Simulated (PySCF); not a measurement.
**singlet N2H+ at 6 levels**

We compute a comparison of 6 runs (PBE/STO-3G, MP2/STO-3G, CCSDT(Q)/STO-3G, CCSDT/STO-3G, NEVPT2(2,2)/STO-3G, FCI/STO-3G) of singlet N2H+. 

The calculation is run with PySCF 2.14.0.

10 further runs of the same task are left out: 10 set aside as unsound or not needed.

### Step 1. The structure to begin with

The species is N2H+ (3 atoms), meant as a singlet with charge +1. As SMILES of the parent species, `[N]=N`. The coordinates come from a GFN2-xTB relaxation. That shape belongs to the parent species and isn't relaxed for this state.

Bond lengths: N1–N2 1.164 Å, N2–H3 1.037 Å. Angles: N1–N2–H3 124.8°.

### Step 2. A single-point energy at PBE/STO-3G (run 1)

Input file mol.xyz:

```xyz
3

N      0.715210    -0.640440     0.325220
N     -0.243160    -0.185380    -0.152740
H     -0.472040     0.825820    -0.172480
```

Input file calc.py:

```python
from pyscf import gto, dft

mol = gto.M(
    atom='mol.xyz',
    charge=1,
    verbose=3,
    max_memory=1860,
    basis='sto-3g',
)

mf = dft.RKS(mol)
mf.xc = 'pbe'
mf.grids.level = 5
mf.conv_tol = 1e-10
mf.kernel()
if not mf.converged:
    mf = mf.newton().run(mf.mo_coeff, mf.mo_occ)

e_final = mf.e_tot
print('E(%s) = %.9f' % ('PBE', e_final))
```

Run with:

```bash
$ OMP_NUM_THREADS=1 python calc.py
```

Output:

```text
converged SCF energy = -108.139018471288
E(PBE) = -108.139018471
```

Run time: 1.4 s. Hardware: 1 thread of Arm Neoverse V1, shared host; peak memory 0.15 GiB.

### Step 3. The energy at MP2/STO-3G (run 2)

Input file input.py:

```python
from pyscf import gto, mp

mol = gto.Mole()
mol.atom = 'N 0.715210 -0.640440 0.325220; N -0.243160 -0.185380 -0.152740; H -0.472040 0.825820 -0.172480'
mol.verbose = 3
mol.charge = 1
mol.spin = 0
mol.basis = 'sto-3g'
mol.max_memory = 1860
mol.build()

mf = mol.RHF()
mf.conv_tol = 1e-10
mf.kernel()
if not mf.converged:
    mf = mf.newton().run(mf.mo_coeff, mf.mo_occ)

pt = mp.MP2(mf, frozen=2).run()
energy = pt.e_tot
print(f'total energy: {energy:.8f} hartree')
```

Run with:

```bash
$ OMP_NUM_THREADS=1 python input.py
```

Output:

```text
converged SCF energy = -107.689822534781
E(RMP2) = -107.871459646711  E_corr = -0.181637111929956
E(SCS-RMP2) = -107.868961880732  E_corr = -0.179139345951188
total energy: -107.87145965 hartree
```

Run time: 0.72 s. Hardware: 1 thread of Arm Neoverse V1, shared host; peak memory 0.12 GiB.

### Step 4. The energy at CCSDT(Q)/STO-3G (run 3)

Input file run.py:

```python
from pyscf import gto, cc

mol = gto.Mole()
mol.atom = 'N 0.715210 -0.640440 0.325220; N -0.243160 -0.185380 -0.152740; H -0.472040 0.825820 -0.172480'
mol.charge = 1
mol.spin = 0
mol.verbose = 3
mol.max_memory = 1860
mol.basis = 'sto-3g'
mol.build()

mf = mol.RHF()
mf.conv_tol = 1e-10
mf.kernel()
if not mf.converged:
    mf = mf.newton().run(mf.mo_coeff, mf.mo_occ)

mycc = cc.CCSDT(mf, frozen=2)
mycc.kernel()
e_bracket, e_q = mycc.ccsdt_q()
etot = mycc.e_tot + e_q
print('E = %.10f Eh' % etot)
```

Run with:

```bash
$ OMP_NUM_THREADS=1 python run.py
```

Output:

```text
converged SCF energy = -107.689822534781
_make_eris_incore_RCCSDT

WARN: A large `blksize` is being used, which may cause large memory consumption
      for storing contraction intermediates. If memory is sufficient, consider using
      `pyscf.cc.rccsdt_highm.RCCSDT` instead.

WARN: A large `blksize_oovv` is being used, which may cause large memory consumption
      for storing contraction intermediates. If memory is sufficient, consider using
      `pyscf.cc.rccsdt_highm.RCCSDT` instead.

WARN: A large `blksize_oooo` is being used, which may cause large memory consumption
      for storing contraction intermediates. If memory is sufficient, consider using
      `pyscf.cc.rccsdt_highm.RCCSDT` instead.

RCCSDT converged
E(RCCSDT) = -107.8799975673403   E_corr = -0.1901750325596943
E_corr(same-spin) = -0.0287198831332117
E_corr(oppo-spin) = -0.161455149426483
_make_eris_incore_RCCSDT
E = -107.8818861264 Eh
```

It took 1.1 s on 1 thread of Arm Neoverse V1, shared host; peak memory 0.12 GiB.

Runs 4 to 5 aren't shown in full; the table further down has their settings and results.

### Step 5. A single-point energy at FCI/STO-3G (run 6)

Input file job.py:

```python
from pyscf import gto, scf, mcscf
from pyscf import fci

molecule = gto.M(
    atom='''
N      1.351551    -1.210256     0.614577
N     -0.459506    -0.350317    -0.288637
H     -0.892026     1.560574    -0.325940
''',
    charge=1,
    unit='bohr',
    max_memory=1860,
    verbose=3,
    basis='sto-3g',
)

mf = scf.RHF(molecule)
mf.conv_tol = 1e-10
mf.kernel()
if not mf.converged:
    mf = mf.newton().run(mf.mo_coeff, mf.mo_occ)

cas = mcscf.CASCI(mf, mf.mo_coeff.shape[-1] - 2, (molecule.nelec[0] - 2, molecule.nelec[1] - 2))  # full CI above the frozen core
cas.fcisolver = fci.direct_spin0.FCI(molecule)  # even spin states alone
cas.kernel()
print('<S^2> = %.4f' % cas.fcisolver.spin_square(cas.ci, cas.ncas, cas.nelecas)[0])
etot = cas.e_tot
print('E(%s) = %.9f' % ('FCI', etot))
```

Run with:

```bash
$ OMP_NUM_THREADS=1 python job.py
```

Output:

```text
converged SCF energy = -107.68982250864
CASCI E = -107.882014201115  E(CI) = -34.6979723795259  S^2 = 0.0000000
<S^2> = 0.0000
E(FCI) = -107.882014201
```

It took 0.86 s on 1 thread of Arm Neoverse V1, shared host; peak memory 0.12 GiB.

### Step 6. All runs side by side

```tsv
run	level	integration grid	frozen core orbitals	energy (Eh)	HOMO energy (eV)	LUMO energy (eV)	HOMO–LUMO gap (eV)	wall time
1	PBE/STO-3G	5	–	-108.139018	-20.05	-14.12	5.93	1.4 s
2	MP2/STO-3G	–	2	-107.871460	-25.92	-7.24	18.68	0.72 s
3	CCSDT(Q)/STO-3G	–	2	-107.881886	-25.92	-7.24	18.68	1.1 s
4	CCSDT/STO-3G	–	2	-107.879998	-25.92	-7.24	18.68	0.95 s
5	NEVPT2(2,2)/STO-3G	–	–	-107.861834	-25.92	-7.24	18.68	0.89 s
6	FCI/STO-3G	–	2	-107.882014	-25.92	-7.24	18.68	0.86 s
```

### Step 7. What came out

| quantity | value |
| --- | --- |
| run 6: total energy | -107.88201 Eh |
| run 6: HOMO energy (Hartree–Fock orbitals) | -25.92 eV |
| run 6: LUMO energy (Hartree–Fock orbitals) | -7.24 eV |
| run 6: HOMO–LUMO gap (Hartree–Fock orbitals) | 18.68 eV |
| run 6: correlation energy (2 core orbitals frozen) | -192.2 mEh |

In words: Against full CI in this basis: MP2 +10.6 mEh; CCSDT(Q) +0.1 mEh; CCSDT +2.0 mEh. In runs 1, 2, 3, 4, 5, 6 the basis is minimal, so the values are rough. All runs together took 5.9 s, the longest 1.4 s.
